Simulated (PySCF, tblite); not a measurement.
# CH₄O: deprotonation, NMR shifts

What do calculations give for the deprotonation, NMR shifts of CH₄O (`CO`)?

Computed with tblite 0.8.0 and PySCF 2.14.0 and routines of our own; the level stands in each step. Atoms count from 0.

## 1. The system as given

6 atoms, charge 0, multiplicity 1; geometry from: start built from the parent or by distance geometry.

## 2. Relaxing the molecule with GFN2-xTB

Job settings and geometry (Å):

```
{"job": {"kind": "relax", "xc": "GFN2-xTB", "basis": "xTB"}, "charge": 0, "multiplicity": 1}
C     -0.380800    -0.017100    -0.008100
O      0.874300    -0.419400    -0.419400
H     -0.376200    -0.127200     1.109900
H     -1.120600    -0.649200    -0.530900
H     -0.486800     1.047600    -0.293600
H      1.496300     0.169300     0.098900
```

Started as:

```bash
> OMP_NUM_THREADS=1 python redox_run.py task.json out
```

The driver reads the jobs from task.json and runs them one after another.

Output:

```text
step      E/eV     max force
  0    -223.66620    2.107
  1    -223.74555    0.814
  2    -223.77462    0.591
  3    -223.81983    0.425
  4    -223.82683    0.355
  5    -223.83480    0.351
  6    -223.83998    0.320
  7    -223.84251    0.132
  8    -223.84318    0.095
  9    -223.84352    0.054
 10    -223.84375    0.052
 11    -223.84388    0.026
 12    -223.84393    0.017
 13    -223.84394    0.011
 14    -223.84395    0.012
 15    -223.84397    0.014
 16    -223.84398    0.014
 17    -223.84400    0.014
 18    -223.84402    0.019
 19    -223.84404    0.022
 20    -223.84406    0.019
 21    -223.84408    0.013
 22    -223.84408    0.004
```

The steps of the relaxation:

```
step  energy from step 0 (eV)  largest force (eV/Å)
   0                   0.0000                2.1069
   1                  -0.0794                0.8138
   2                  -0.1084                0.5913
   3                  -0.1536                0.4254
   4                  -0.1606                0.3550
   5                  -0.1686                0.3511
   6                  -0.1738                0.3197
   7                  -0.1763                0.1320
   8                  -0.1770                0.0948
   9                  -0.1773                0.0537
  10                  -0.1775                0.0517
  11                  -0.1777                0.0265
  12                  -0.1777                0.0168
  13                  -0.1777                0.0112
  14                  -0.1778                0.0122
  15                  -0.1778                0.0144
  16                  -0.1778                0.0142
  17                  -0.1778                0.0136
  18                  -0.1778                0.0188
  19                  -0.1778                0.0223
  20                  -0.1779                0.0186
  21                  -0.1779                0.0127
  22                  -0.1779                0.0037
```

Distances of close pairs at the start and the end, largest changes first:

```
 bond  before (Å)  after (Å)  change (Å)
O1–H5       1.001      0.963      -0.038
C0–H2       1.123      1.095      -0.028
C0–O1       1.381      1.406      +0.026
C0–H3       1.105      1.088      -0.016
C0–H4       1.107      1.095      -0.012
```

The next job starts from the end point, and lists it.

## 3. Infrared spectrum with GFN2-xTB

Job settings and geometry (Å):

```
{"job": {"kind": "ir", "xc": "GFN2-xTB", "basis": "xTB"}, "charge": 0, "multiplicity": 1}
C     -0.361582     0.001303     0.009787
O      0.915042    -0.416828    -0.405979
H     -0.494236    -0.115248     1.090892
H     -1.078634    -0.635993    -0.504234
H     -0.555053     1.044530    -0.262466
H      1.580708     0.126217     0.028851
```

Output:

```text
mode    cm-1     km/mol
  1     373.6    152.29
  2    1030.9     86.43
  3    1091.3     25.84
  4    1140.2      2.85
  5    1314.6     67.99
  6    1416.5      3.39
  7    1485.2      4.70
  8    1489.7      1.38
  9    2919.4     68.14
 10    2938.9     54.81
 11    3034.2     17.68
 12    3558.7      7.80
ZPE 130.353  H(298)-E 141.433  G(298)-E 70.778 kJ/mol  S 236.98 J/(mol K)
```

The strongest bands and the atoms that carry them (share of the mass-weighted mode):

```csv
cm⁻¹,km/mol,atoms
374,152.3,H5 74 %
1031,86.4,"H3 36 %, H5 25 %, O1 13 %, C0 11 %"
1091,25.8,"C0 45 %, O1 33 %, H5 11 %"
1315,68.0,"H5 54 %, C0 13 %, H3 13 %, O1 11 %"
2919,68.1,"H2 46 %, H4 45 %"
2939,54.8,"H4 49 %, H2 47 %"
3034,17.7,H3 93 %
3559,7.8,H5 94 %
```

## 4. Optimising the geometry at PBE0-D3(BJ)/def2-SVP

The job, as its differences from that of step 3:

```diff
@@ -1,2 +1,2 @@
-{"job": {"kind": "ir", "xc": "GFN2-xTB", "basis": "xTB"}, "charge": 0, "multiplicity": 1}
+{"job": {"xc": "PBE0", "basis": "def2-SVP", "d3": "d3bj", "grid": 1, "kind": "geom"}, "charge": 0, "multiplicity": 1}
 C     -0.361582     0.001303     0.009787
```

Output:

```text
step   0  E = -115.49965673  max force = 0.018833
step   1  E = -115.50022481  max force = 0.003003
step   2  E = -115.50023535  max force = 0.000176
optimisation converged
```

Run time: 2.5 s. Hardware: 1 thread of Arm Neoverse N1, shared host.

Relaxation path:

```csv
step,energy from step 0 (eV),largest force component (eV/Å)
0,0.0000,0.9684
1,-0.0155,0.1544
2,-0.0157,0.0091
```

Close pairs (by a distance rule), those that changed most:

```csv
bond,before (Å),after (Å),change (Å)
C0–H4,1.095,1.108,+0.013
C0–H2,1.095,1.108,+0.013
C0–H3,1.088,1.100,+0.012
C0–O1,1.406,1.397,-0.009
O1–H5,0.963,0.962,-0.001
```

The next job starts from the end point, and lists it.

```csv
at the end point,value
point group (found at 0.08 Å tolerance),Cs
"rotational constants (GHz, main isotopes)","127.5, 25.254, 24.360"
dipole moment (D),1.64
```

## 5. Harmonic vibrations (CH4O): PBE0-D3(BJ)/def2-SVP

Job settings and geometry (Å):

```
{"job": {"xc": "PBE0", "basis": "def2-SVP", "d3": "d3bj", "grid": 2, "kind": "hessian"}, "charge": 0, "multiplicity": 1}
C     -0.341602    -0.008036     0.007169
O      0.928954    -0.404717    -0.417888
H     -0.497537    -0.128995     1.097672
H     -1.079888    -0.647119    -0.500059
H     -0.583004     1.041702    -0.253569
H      1.579417     0.149442     0.022940
```

Output:

```text
coarse grid: 4656 points
cycle   1  E = -115.4183328846  dE =  6.192e-02  |g| = 5.665e-01  |ddm| = 2.148e+00
cycle   2  E = -115.3710922372  dE =  4.724e-02  |g| = 7.627e-01  |ddm| = 1.014e+00
cycle   3  E = -115.4789247499  dE = -1.078e-01  |g| = 3.889e-02  |ddm| = 6.075e-01
cycle   4  E = -115.4791869474  dE = -2.622e-04  |g| = 1.510e-02  |ddm| = 3.516e-02
cycle   5  E = -115.4792404392  dE = -5.349e-05  |g| = 3.734e-03  |ddm| = 1.487e-02
cycle   6  E = -115.4792435982  dE = -3.159e-06  |g| = 1.936e-04  |ddm| = 2.931e-03
final grid: 43904 points
cycle   7  E = -115.5002101809  dE = -9.183e-06  |g| = 6.370e-03  |ddm| = 1.293e-02
cycle   8  E = -115.5002050306  dE =  5.150e-06  |g| = 8.253e-03  |ddm| = 9.654e-03
cycle   9  E = -115.5002186309  dE = -1.360e-05  |g| = 5.181e-04  |ddm| = 5.474e-03
cycle  10  E = -115.5002186891  dE = -5.822e-08  |g| = 6.684e-05  |ddm| = 4.818e-04
cycle  11  E = -115.5002186900  dE = -9.001e-10  |g| = 7.620e-06  |ddm| = 4.887e-05
cycle  12  E = -115.5002186900  dE = -1.108e-11  |g| = 7.452e-07  |ddm| = 7.815e-06
converged SCF energy = -115.5002186900

mode    cm-1
  1     338.9
  2    1076.7
  3    1146.3
  4    1178.3
  5    1369.5
  6    1470.8
  7    1475.9
  8    1496.7
  9    2991.0
 10    3052.8
 11    3142.0
 12    3898.8
ZPE 135.403  H(298)-E 146.539  G(298)-E 75.744 kJ/mol  S 237.45 J/(mol K)
```

It took 15 s on 1 thread of Arm Neoverse N1, shared host.

Zero-point energy 135.40 kJ/mol (xTB gave 130.35).

## 6. Single point (CH₄O): wB97X-D3(BJ)/ma-def2-TZVP

Geometry: PBE0-D3(BJ)/def2-SVP.

Job settings and geometry (Å):

```
{"job": {"kind": "sp", "xc": "wB97X", "basis": "ma-def2-TZVP", "d3": "d3bj", "grid": 2}, "charge": 0, "multiplicity": 1}
C     -0.341602    -0.008036     0.007169
O      0.928954    -0.404717    -0.417888
H     -0.497537    -0.128995     1.097672
H     -1.079888    -0.647119    -0.500059
H     -0.583004     1.041702    -0.253569
H      1.579417     0.149442     0.022940
```

Output:

```text
coarse grid: 4656 points
cycle   1  E = -115.7527356279  dE =  6.414e-02  |g| = 5.553e-01  |ddm| = 1.452e+00
cycle   2  E = -115.7526168216  dE =  1.188e-04  |g| = 5.935e-01  |ddm| = 5.690e-01
cycle   3  E = -115.8091103456  dE = -5.649e-02  |g| = 2.979e-02  |ddm| = 2.631e-01
cycle   4  E = -115.8092805658  dE = -1.702e-04  |g| = 6.704e-03  |ddm| = 2.379e-02
cycle   5  E = -115.8092933859  dE = -1.282e-05  |g| = 1.611e-03  |ddm| = 9.290e-03
cycle   6  E = -115.8092940714  dE = -6.855e-07  |g| = 5.747e-04  |ddm| = 2.430e-03
final grid: 43904 points
cycle   7  E = -115.8077944732  dE = -2.206e-05  |g| = 3.579e-03  |ddm| = 1.605e-02
cycle   8  E = -115.8077945148  dE = -4.157e-08  |g| = 3.525e-03  |ddm| = 3.033e-03
cycle   9  E = -115.8077964434  dE = -1.929e-06  |g| = 2.415e-04  |ddm| = 1.477e-03
cycle  10  E = -115.8077964546  dE = -1.116e-08  |g| = 9.930e-05  |ddm| = 2.226e-04
cycle  11  E = -115.8077964569  dE = -2.391e-09  |g| = 1.522e-05  |ddm| = 6.216e-05
converged SCF energy = -115.8077964569
```

It took 1.8 s on 1 thread of Arm Neoverse N1, shared host.

## 7. Optimising the geometry with GFN2-xTB

This step treats CH3O−, `C[O-]`.

Job settings and geometry (Å):

```
{"job": {"kind": "relax", "xc": "GFN2-xTB", "basis": "xTB"}, "charge": -1, "multiplicity": 1}
C     -0.325400    -0.014200     0.001900
O      0.918200    -0.396100    -0.440900
H     -0.480100    -0.136600     1.100900
H     -1.082400    -0.632500    -0.520700
H     -0.586200     1.037900    -0.242200
```

Output:

```text
step      E/eV     max force
  0    -214.05030    2.738
  1    -214.16150    1.004
  2    -214.18543    0.710
  3    -214.19347    0.330
  4    -214.19687    0.135
  5    -214.19761    0.104
  6    -214.19839    0.060
  7    -214.19847    0.021
  8    -214.19850    0.020
  9    -214.19852    0.013
 10    -214.19853    0.007
```

The steps of the relaxation:

```csv
step,energy from step 0 (eV),largest force (eV/Å)
0,0.0000,2.7380
1,-0.1112,1.0037
2,-0.1351,0.7097
3,-0.1432,0.3300
4,-0.1466,0.1346
5,-0.1473,0.1035
6,-0.1481,0.0596
7,-0.1482,0.0214
8,-0.1482,0.0198
9,-0.1482,0.0128
10,-0.1482,0.0070
```

Distances of close pairs at the start and the end, largest changes first:

```csv
bond,before (Å),after (Å),change (Å)
C0–O1,1.374,1.293,-0.081
C0–H3,1.108,1.156,+0.048
C0–H4,1.111,1.157,+0.046
C0–H2,1.117,1.157,+0.040
```

The end geometry stands in the next job.

## 8. Infrared spectrum with GFN2-xTB

Job settings and geometry (Å):

```
{"job": {"kind": "ir", "xc": "GFN2-xTB", "basis": "xTB"}, "charge": -1, "multiplicity": 1}
C     -0.271733    -0.039354    -0.033003
O      0.919375    -0.369034    -0.414646
H     -0.483999    -0.145161     1.099095
H     -1.136703    -0.642376    -0.507884
H     -0.582773     1.054466    -0.244607
```

Output:

```text
mode    cm-1     km/mol
  1    1181.6     66.98
  2    1181.8     66.89
  3    1209.5    552.18
  4    1486.9    166.95
  5    1487.7    166.40
  6    1506.7    254.51
  7    2068.6    635.78
  8    2070.2    636.18
  9    2369.4    496.64
ZPE 87.102  H(298)-E 97.197  G(298)-E 31.476 kJ/mol  S 220.43 J/(mol K)
```

The strongest bands and the atoms that carry them (share of the mass-weighted mode):

```csv
cm⁻¹,km/mol,atoms
1182,67.0,"H4 37 %, C0 25 %, H2 20 %, H3 11 %"
1210,552.2,"C0 54 %, O1 44 %"
1487,166.9,"H3 42 %, H2 27 %, H4 25 %"
1488,166.4,"H4 38 %, H2 35 %, H3 21 %"
1507,254.5,"H4 30 %, H2 30 %, H3 30 %"
2069,635.8,"H4 49 %, H2 40 %"
2070,636.2,"H3 57 %, H2 24 %, H4 15 %"
2369,496.6,"H3 33 %, H2 33 %, H4 33 %"
```

## 9. Optimising the geometry at PBE0-D3(BJ)/def2-SVP

This step treats CH3O−, `C[O-]`.

Job settings and geometry (Å):

```
{"job": {"xc": "PBE0", "basis": "def2-SVP", "d3": "d3bj", "grid": 1, "kind": "geom"}, "charge": -1, "multiplicity": 1}
C     -0.271733    -0.039354    -0.033003
O      0.919375    -0.369034    -0.414646
H     -0.483999    -0.145161     1.099095
H     -1.136703    -0.642376    -0.507884
H     -0.582773     1.054466    -0.244607
```

Output:

```text
step   0  E = -114.85673662  max force = 0.020904
step   1  E = -114.85810478  max force = 0.010839
step   2  E = -114.85825114  max force = 0.001767
step   3  E = -114.85825348  max force = 0.000106
optimisation converged
```

Wall time 2.4 s (1 thread of Arm Neoverse N1, shared host).

Step by step:

```csv
step,energy from step 0 (eV),largest force component (eV/Å)
0,0.0000,1.0749
1,-0.0372,0.5574
2,-0.0412,0.0909
3,-0.0413,0.0055
```

Distances of close pairs at the start and the end, largest changes first:

```
 bond  before (Å)  after (Å)  change (Å)
C0–H3       1.156      1.173      +0.016
C0–H2       1.157      1.173      +0.016
C0–H4       1.157      1.173      +0.016
C0–O1       1.293      1.289      -0.004
```

The final coordinates are the input of the step that follows.

| at the end point | value |
| --- | --- |
| point group (found at 0.08 Å tolerance) | C3v |
| rotational constants (GHz, main isotopes) | 157.3, 28.745, 28.744 |

## 10. Harmonic vibrations (CH3O−, C[O-]): PBE0-D3(BJ)/def2-SVP

Job settings and geometry (Å):

```
{"job": {"xc": "PBE0", "basis": "def2-SVP", "d3": "d3bj", "grid": 2, "kind": "hessian"}, "charge": -1, "multiplicity": 1}
C     -0.239237    -0.050301    -0.042502
O      0.945159    -0.404425    -0.408161
H     -0.518076    -0.121507     1.094254
H     -1.158197    -0.620641    -0.495570
H     -0.582713     1.051405    -0.250087
```

Output:

```text
coarse grid: 4032 points
cycle   1  E = -114.6470406533  dE =  1.490e-01  |g| = 9.256e-01  |ddm| = 2.056e+00
cycle   2  E = -113.5783575791  dE =  1.069e+00  |g| = 2.310e+00  |ddm| = 7.564e+00
cycle   3  E = -114.8316424088  dE = -1.253e+00  |g| = 1.462e-01  |ddm| = 6.593e+00
cycle   4  E = -114.8339964726  dE = -2.354e-03  |g| = 1.119e-01  |ddm| = 2.262e-01
cycle   5  E = -114.8371361199  dE = -3.140e-03  |g| = 1.291e-02  |ddm| = 1.293e-01
cycle   6  E = -114.8371829423  dE = -4.682e-05  |g| = 1.601e-03  |ddm| = 2.088e-02
cycle   7  E = -114.8371836236  dE = -6.814e-07  |g| = 1.321e-04  |ddm| = 2.587e-03
final grid: 38536 points
cycle   8  E = -114.8582115036  dE = -1.513e-06  |g| = 6.560e-03  |ddm| = 1.076e-02
cycle   9  E = -114.8581970036  dE =  1.450e-05  |g| = 1.086e-02  |ddm| = 1.695e-02
cycle  10  E = -114.8582195941  dE = -2.259e-05  |g| = 5.734e-04  |ddm| = 1.220e-02
cycle  11  E = -114.8582196795  dE = -8.539e-08  |g| = 6.055e-05  |ddm| = 9.100e-04
cycle  12  E = -114.8582196804  dE = -8.942e-10  |g| = 8.450e-06  |ddm| = 8.338e-05
cycle  13  E = -114.8582196804  dE = -2.160e-11  |g| = 7.383e-07  |ddm| = 2.041e-05
converged SCF energy = -114.8582196804

mode    cm-1
  1    1224.2
  2    1224.4
  3    1331.0
  4    1389.9
  5    1390.2
  6    1578.2
  7    2235.1
  8    2235.8
  9    2465.8
ZPE 90.166  H(298)-E 100.239  G(298)-E 34.534 kJ/mol  S 220.38 J/(mol K)
```

Run time: 10 s. Hardware: 1 thread of Arm Neoverse N1, shared host.

Zero-point energy 90.17 kJ/mol (xTB gave 87.10).

## 11. Single point (CH3O−, C[O-]): wB97X-D3(BJ)/ma-def2-TZVP

Geometry: PBE0-D3(BJ)/def2-SVP.

Job settings and geometry (Å):

```
{"job": {"kind": "sp", "xc": "wB97X", "basis": "ma-def2-TZVP", "d3": "d3bj", "grid": 2}, "charge": -1, "multiplicity": 1}
C     -0.239237    -0.050301    -0.042502
O      0.945159    -0.404425    -0.408161
H     -0.518076    -0.121507     1.094254
H     -1.158197    -0.620641    -0.495570
H     -0.582713     1.051405    -0.250087
```

Output:

```text
coarse grid: 4032 points
cycle   1  E = -115.0007961832  dE =  8.601e-02  |g| = 9.225e-01  |ddm| = 1.403e+00
cycle   2  E = -114.7509721463  dE =  2.498e-01  |g| = 1.490e+00  |ddm| = 2.553e+00
cycle   3  E = -115.1814167600  dE = -4.304e-01  |g| = 4.116e-02  |ddm| = 1.767e+00
cycle   4  E = -115.1820031648  dE = -5.864e-04  |g| = 1.262e-02  |ddm| = 9.034e-02
cycle   5  E = -115.1820537115  dE = -5.055e-05  |g| = 3.957e-03  |ddm| = 2.848e-02
cycle   6  E = -115.1820591288  dE = -5.417e-06  |g| = 1.382e-03  |ddm| = 9.092e-03
final grid: 38536 points
cycle   7  E = -115.1810532643  dE = -1.256e-05  |g| = 4.095e-03  |ddm| = 1.421e-02
cycle   8  E = -115.1810517101  dE =  1.554e-06  |g| = 5.115e-03  |ddm| = 6.279e-03
cycle   9  E = -115.1810560353  dE = -4.325e-06  |g| = 2.111e-04  |ddm| = 3.392e-03
cycle  10  E = -115.1810560538  dE = -1.855e-08  |g| = 9.197e-05  |ddm| = 5.639e-04
cycle  11  E = -115.1810560575  dE = -3.668e-09  |g| = 2.457e-05  |ddm| = 1.966e-04
converged SCF energy = -115.1810560575
```

Run time: 1.4 s. Hardware: 1 thread of Arm Neoverse N1, shared host.

## 12. Single point (CH₄O): wB97X-D3(BJ)/ma-def2-TZVP in cyclohexane

Geometry: PBE0-D3(BJ)/def2-SVP.

Job settings and geometry (Å):

```
{"job": {"kind": "sp", "xc": "wB97X", "basis": "ma-def2-TZVP", "d3": "d3bj", "grid": 2, "solvent": "cyclohexane"}, "charge": 0, "multiplicity": 1}
C     -0.341602    -0.008036     0.007169
O      0.928954    -0.404717    -0.417888
H     -0.497537    -0.128995     1.097672
H     -1.079888    -0.647119    -0.500059
H     -0.583004     1.041702    -0.253569
H      1.579417     0.149442     0.022940
```

Output:

```text
final grid: 43904 points
cycle   1  E = -115.8106878917  dE = -1.204e-04  |g| = 8.350e-03  |ddm| = 3.548e-02
cycle   2  E = -115.8106954697  dE = -7.578e-06  |g| = 7.964e-03  |ddm| = 9.911e-03
cycle   3  E = -115.8107055234  dE = -1.005e-05  |g| = 9.600e-04  |ddm| = 3.900e-03
cycle   4  E = -115.8107059943  dE = -4.709e-07  |g| = 3.090e-04  |ddm| = 1.875e-03
cycle   5  E = -115.8107060601  dE = -6.579e-08  |g| = 8.718e-05  |ddm| = 8.364e-04
cycle   6  E = -115.8107060629  dE = -2.814e-09  |g| = 2.327e-05  |ddm| = 1.028e-04
converged SCF energy = -115.8107060629
```

Run time: 1.7 s. Hardware: 1 thread of Arm Neoverse N1, shared host.

## 13. Single point (CH₃O−, C[O-]): wB97X-D3(BJ)/ma-def2-TZVP in cyclohexane

Geometry: PBE0-D3(BJ)/def2-SVP.

Job settings and geometry (Å):

```
{"job": {"kind": "sp", "xc": "wB97X", "basis": "ma-def2-TZVP", "d3": "d3bj", "grid": 2, "solvent": "cyclohexane"}, "charge": -1, "multiplicity": 1}
C     -0.239237    -0.050301    -0.042502
O      0.945159    -0.404425    -0.408161
H     -0.518076    -0.121507     1.094254
H     -1.158197    -0.620641    -0.495570
H     -0.582713     1.051405    -0.250087
```

Output:

```text
final grid: 38536 points
cycle   1  E = -115.2369183203  dE = -6.598e-04  |g| = 2.490e-02  |ddm| = 1.510e-01
cycle   2  E = -115.2369388309  dE = -2.051e-05  |g| = 2.921e-02  |ddm| = 3.776e-02
cycle   3  E = -115.2370868528  dE = -1.480e-04  |g| = 2.618e-03  |ddm| = 2.166e-02
cycle   4  E = -115.2370934973  dE = -6.645e-06  |g| = 1.541e-03  |ddm| = 1.109e-02
cycle   5  E = -115.2370949054  dE = -1.408e-06  |g| = 2.873e-04  |ddm| = 4.226e-03
cycle   6  E = -115.2370950396  dE = -1.342e-07  |g| = 9.347e-05  |ddm| = 1.208e-03
cycle   7  E = -115.2370950492  dE = -9.554e-09  |g| = 1.364e-05  |ddm| = 3.383e-04
converged SCF energy = -115.2370950492
```

Wall time 1.5 s (1 thread of Arm Neoverse N1, shared host).

## 14. Relaxing the molecule with GFN2-xTB

This step treats CH3O−, `[CH2-]O`.

Job settings and geometry (Å):

```
{"job": {"kind": "relax", "xc": "GFN2-xTB", "basis": "xTB"}, "charge": -1, "multiplicity": 1}
C     -0.325400    -0.014200     0.001900
O      0.918200    -0.396100    -0.440900
H     -1.062400    -0.654700    -0.496900
H     -0.585500     1.056300    -0.274200
H      1.576200     0.145600     0.034300
```

Output:

```text
step      E/eV     max force
  0    -211.64638    5.564
  1    -212.09189    1.470
  2    -212.13493    0.673
  3    -212.14937    0.363
  4    -212.15358    0.274
  5    -212.15771    0.118
  6    -212.15815    0.070
  7    -212.15844    0.058
  8    -212.15866    0.071
  9    -212.15908    0.102
 10    -212.15970    0.117
 11    -212.16051    0.111
 12    -212.16131    0.108
 13    -212.16214    0.124
 14    -212.16300    0.132
 15    -212.16401    0.164
 16    -212.16492    0.129
 17    -212.16537    0.092
 18    -212.16540    0.094
 19    -212.16559    0.053
 20    -212.16565    0.044
 21    -212.16575    0.018
 22    -212.16578    0.010
```

Relaxation path:

```
step  energy from step 0 (eV)  largest force (eV/Å)
   0                   0.0000                5.5642
   1                  -0.4455                1.4702
   2                  -0.4886                0.6731
   3                  -0.5030                0.3633
   4                  -0.5072                0.2735
   5                  -0.5113                0.1179
   6                  -0.5118                0.0699
   7                  -0.5121                0.0582
   8                  -0.5123                0.0710
   9                  -0.5127                0.1025
  10                  -0.5133                0.1169
  11                  -0.5141                0.1107
  12                  -0.5149                0.1082
  13                  -0.5158                0.1241
  14                  -0.5166                0.1319
  15                  -0.5176                0.1645
  16                  -0.5185                0.1294
  17                  -0.5190                0.0924
  18                  -0.5190                0.0944
  19                  -0.5192                0.0532
  20                  -0.5193                0.0436
  21                  -0.5194                0.0183
  22                  -0.5194                0.0097
```

Close pairs (by a distance rule), those that changed most:

```csv
bond,before (Å),after (Å),change (Å)
C0–O1,1.374,1.540,+0.166
C0–H2,1.096,1.137,+0.040
C0–H3,1.136,1.152,+0.016
O1–H4,0.976,0.962,-0.013
```

The final coordinates are the input of the step that follows.

## 15. Infrared spectrum with GFN2-xTB

Job settings and geometry (Å):

```
{"job": {"kind": "ir", "xc": "GFN2-xTB", "basis": "xTB"}, "charge": -1, "multiplicity": 1}
C     -0.372385     0.029157     0.100450
O      0.985512    -0.281929    -0.556629
H     -1.058974    -0.674299    -0.470605
H     -0.647659     1.049869    -0.357661
H      1.614628     0.014178     0.108668
```

Output:

```text
mode    cm-1     km/mol
  1     177.7     86.29
  2     823.4    100.12
  3    1035.3     13.28
  4    1191.0     17.96
  5    1256.7     59.03
  6    1523.5     85.60
  7    2294.1    839.92
  8    2478.7    470.17
  9    3562.6     38.59
ZPE 85.791  H(298)-E 97.639  G(298)-E 25.580 kJ/mol  S 241.69 J/(mol K)
```

Which atoms move in the most intense modes:

| cm⁻¹ | km/mol | atoms |
| --- | --- | --- |
| 178 | 86.3 | H4 69 %, H2 13 %, H3 12 % |
| 823 | 100.1 | C0 50 %, O1 46 % |
| 1191 | 18.0 | H3 82 %, C0 11 % |
| 1257 | 59.0 | H2 44 %, H4 35 %, C0 12 % |
| 1524 | 85.6 | H2 47 %, H3 45 % |
| 2294 | 839.9 | H3 87 % |
| 2479 | 470.2 | H2 89 % |
| 3563 | 38.6 | H4 94 % |

[end of part 1 of 2]
